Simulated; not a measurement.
Input for the program: R-CCSD(T)/aug-cc-pVDZ on C2H3N (SMILES CC#N) with ghost functions, monomers drawn apart or pushed together.

Input:
```yaml
crystal:
  periodic: [false, false, false]
  atoms:
    - {symbol: C, position_ang: [0.31153058, 1.56697265, 5.78669793]}
    - {symbol: C, position_ang: [1.12341852, 0.37993855, 5.57446462]}
    - {symbol: N, position_ang: [1.76306361, -0.55852903, 5.39774877]}
    - {symbol: H, position_ang: [0.93193570, 2.38715240, 6.14856823]}
    - {symbol: H, position_ang: [-0.15752897, 1.86507425, 4.84897002]}
    - {symbol: H, position_ang: [-0.46646568, 1.36384472, 6.52292563]}
basis:
  gaussian:
    orbitals: aug-cc-pVDZ
    ghost_atoms:
      - {symbol: N, position_ang: [-0.14951255, 0.12532483, -0.21558440]}
      - {symbol: N, position_ang: [0.21958874, -0.61510117, -0.92604463]}
magnetization: {spin_polarized: false}
correlation: {method: ccsd_t, electrons: outside_noble_gas}
scf: {lower_state_search: off}
```

Task: Give the final energy of this run.

Result: -132.4201 hartree (reference determinant -131.9436, T1 diagnostic 0.012).

Task: How many basis functions does it have, and what does it roughly cost on one machine?

Result: 142 functions; about 21 core-seconds (a rough figure).
